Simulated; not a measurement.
System: chalcopyrite AgGaS2. Method: revPBE (plane waves, PAW).

The input as run:

Input:
```yaml
crystal:
  lattice:
    - [-2.8825169633, 2.8825169633, 5.2726718425]
    - [2.8825169633, -2.8825169633, 5.2726718425]
    - [2.8825169633, 2.8825169633, -5.2726718425]
  atoms:
    - { symbol: Ga, position: [0.5, 0.5, 0.0] }
    - { symbol: Ga, position: [0.25, 0.75, 0.5] }
    - { symbol: Ag, position: [0.0, 0.0, 0.0] }
    - { symbol: Ag, position: [0.75, 0.25, 0.5] }
    - { symbol: S, position: [0.875, 0.8362480031, 0.4612480031] }
    - { symbol: S, position: [0.1637519969, 0.625, 0.0387519969] }
    - { symbol: S, position: [0.375, 0.4137519969, 0.5387519969] }
    - { symbol: S, position: [0.5862480031, 0.125, 0.9612480031] }
basis:
  ecutwfc: 520
  ecutrho_ratio: 4
  xc_grid: 2
kpoints:
  mp_grid: { grid: [8, 8, 8] }
hamiltonian:
  xc: revpbe
  dispersion: none
  pseudopotentials: { kind: paw }
scf:
  occupations: { method: fermi_dirac, width: 0.01 }
output:
  forces: true
  stress: true
  eigenvalues: true
relax:
  f_tol: 0.004
  escape_saddle: false
  max_steps: 80
  cell: { stress_tol: 0.02, fix: [volume] }
```

Excerpt of the program's output:

```
Relaxation: its limit of steps is 80 (relax.max_steps)
Crystal: 8 atoms, lattice volume = 175.240 Å³
Basis set: ecut = 520 eV, 4699 PW (Γ), exchange–correlation on 100×100×100 points (8 copies of the dense FFT grid, shifted against one another)
Bands: 53, of which v1, the nominal top of the filled ones, is band 44 counted from 1 (43 counted from 0)
Symmetry: 8 space group operations
Space group: I-42d (ITA 122), of the structure as read, at distance tolerance 5.6e-5 Å
k-points: 59 of 512 (time reversal used)
Functional: x = revpbe(κ = 1.245, μ = 0.2195149727645171), c = pbe(β = 0.06672455060314922)
SCF iter   1: F=—  HF=-26388.844638 eV  |F-HF|=—  |Δ(HF+E_count)|=         —  Δρ=2.85e-3  dr2=1.19e-2
SCF iter   2: F=—  HF=-26388.845330 eV  |F-HF|=—  |Δ(HF+E_count)|=   6.92e-4  Δρ=1.18e-3  dr2=1.89e-3
  ...
SCF 1 converged in 7 iterations: F = -26388.845913 eV  dr2 = 9.33e-8
Crystal: 8 atoms, lattice volume = 175.240 Å³
Basis set: ecut = 520 eV, 4691 PW (Γ), exchange–correlation on 100×100×100 points (8 copies of the dense FFT grid, shifted against one another)
Initial density: handed on by an earlier stage of this run
SCF 2 converged in 4 iterations: F = -26388.848842 eV  dr2 = 4.76e-7
Crystal: 8 atoms, lattice volume = 175.240 Å³
SCF 3 converged in 5 iterations: F = -26388.849081 eV  dr2 = 6.53e-9
Crystal: 8 atoms, lattice volume = 175.240 Å³
SCF iter   6: F=—  HF=-26388.849081 eV  |F-HF|=—  |Δ(HF+E_count)|=   4.15e-9  Δρ=1.16e-7  dr2=2.09e-11
SCF iter   7: F=-26388.849081 eV  HF=-26388.849081 eV  |F-HF|=7.28e-12  |Δ(HF+E_count)|=  5.82e-11  Δρ=6.55e-8  dr2=4.56e-12
SCF 4 converged in 7 iterations: F = -26388.849081 eV  dr2 = 4.56e-12
SCF converged after 7 iterations
Free energy (F): -26388.849081 eV
Internal energy: -26388.849081 eV  (E = F + TS)
E sigma→0 (E₀):  -26388.849081 eV
Fermi energy:    7.634580 eV
--- Forces (eV/Å), atoms counted from 1 ---
  atom   1  Ga     0.00000000    -0.00000000     0.00000000
  atom   2  Ga     0.00000000     0.00000000     0.00000000
  atom   3  Ag     0.00000000     0.00000000    -0.00000000
  atom   4  Ag     0.00000000    -0.00000000    -0.00000000
  atom   5  S      0.00055718     0.00000000     0.00000000
  atom   6  S     -0.00000000    -0.00055718    -0.00000000
  atom   7  S     -0.00055718     0.00000000     0.00000000
  atom   8  S     -0.00000000     0.00055718     0.00000000
--- Stress (GPa, compression-positive) ---
        2.418438      -0.000000       0.000000
       -0.000000       2.418438       0.000000
        0.000000       0.000000       2.426056
  P = ⅓ Tr σ = 2.4210 GPa (24.210 kbar)
```

The cell is one volume of an energy–volume scan, off the minimum.

The PAW data were made under PBE.

The program is a quantum-chemistry and plane-wave code.
